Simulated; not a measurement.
System: tin atom, Sn, net charge 0, triplet state.

Property: ionisation energy (to the doublet state of charge +1; each state is the SCF solution reached for its spin), in eV. Cores are frozen in the correlated levels unless marked. Open shells are spin-unrestricted. Spin-orbit coupling is left out. Frozen are the shells of the preceding noble gas and the d and f shells that filled before the atom's block. In def2 rows, elements after Kr have scalar-relativistic effective core potentials. CBS(X,Y): correlation extrapolated as X^-3; Hartree-Fock from the larger set.

```json
[
 {"level": "HF/def2-SVPD", "program": "unnamed code", "ionisation energy (eV)": "6.85"},
 {"level": "HF/def2-TZVPPD", "program": "unnamed code", "ionisation energy (eV)": "6.85"}
]
```

Question: What does CCSD(T)/CBS(def2-TZVPPD,def2-QZVPPD) give?

Answer: 7.25 eV
